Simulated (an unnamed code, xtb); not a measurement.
## Two isomers of CH2FO2

We compare X, `O[C](O)F`, a doublet, with Y, `[O][C@H](O)F`, a doublet. Both are isolated molecules in the gas phase, relaxed with B3LYP-D3(BJ)/6-311G**; the shapes shown needn't be the lowest conformers.

X (Å):

```tsv
atom	x (Å)	y (Å)	z (Å)
C	0.0980	0.7087	-0.6598
F	0.2160	-0.6060	-0.3467
O	-0.6977	0.8373	-1.7433
O	-0.3275	1.4768	0.3888
H	-0.9380	1.7683	-1.8171
H	0.3385	1.4368	1.0841
```

Y (Å):

```xyz
6

C    -0.1274    0.1604   -0.2438
F     0.3141    1.3985    0.1859
O     0.5708   -0.8564    0.3943
O    -1.4069   -0.0443    0.1230
H     0.0678    0.0974   -1.3167
H     0.3651   -0.7922    1.3394
```

Problem. Estimate E(Y) − E(X) at the level CCSD(T)/def2-SVP + ΔMP2/def2-TZVPP.

Solution. Calculated at CCSD(T)/def2-SVP + ΔMP2/def2-TZVPP: E(Y) − E(X) = +11.9 kcal/mol, so structure X lies lower.

How the difference moves with the method:

```tsv
level	geometry	E(Y) − E(X) (kcal/mol)	departure from the last row (kcal/mol)	job, with rough time for the two
GFN2-xTB	GFN2-xTB	+11.7	−0.2	optimisation
HF/STO-3G	GFN2-xTB	+11.5	−0.4	single point, 0.44 s
r2SCAN-D4/def2-SVP	GFN2-xTB	+14.0	+2.1	single point, 6 s
B3LYP-D3(BJ)/6-311G**	B3LYP-D3(BJ)/6-311G**	+9.0	−2.9	optimisation, 3.4 min
HF/def2-SVP	B3LYP-D3(BJ)/6-311G**	+2.4	−9.5	part of the CCSD(T) run
MP2/def2-SVP	B3LYP-D3(BJ)/6-311G**	+16.5	+4.6	part of the CCSD(T) run
CCSD(T)/def2-SVP	B3LYP-D3(BJ)/6-311G**	+10.8	−1.2	single point
CCSD(T)/def2-SVP + ΔMP2/def2-TZVPP	B3LYP-D3(BJ)/6-311G**	+11.9		single point, 39 s
```

As drawn, Y has 1 C–H in place of 1 O–H.

None of the levels shown reverses the order. The largest departure from CCSD(T)/def2-SVP + ΔMP2/def2-TZVPP is that of HF/def2-SVP, 9.5 kcal/mol. The last row adds to CCSD(T) the change of the MP2 difference between the two basis sets, here +1.2 kcal/mol.

With harmonic frequencies from B3LYP-D3(BJ)/6-311G** (ideal gas, rigid rotor, one conformer each, 298.15 K, 1 atm): on the last row, ΔE + ΔZPE = +12.0, ΔH = +11.7, ΔG = +12.2 kcal/mol.

Open shells are spin-unrestricted. The correlated steps freeze 4 core orbitals. Programs: unnamed code, xtb 6.7.1; the last row on 1 thread of Arm Neoverse V1 on a shared host.
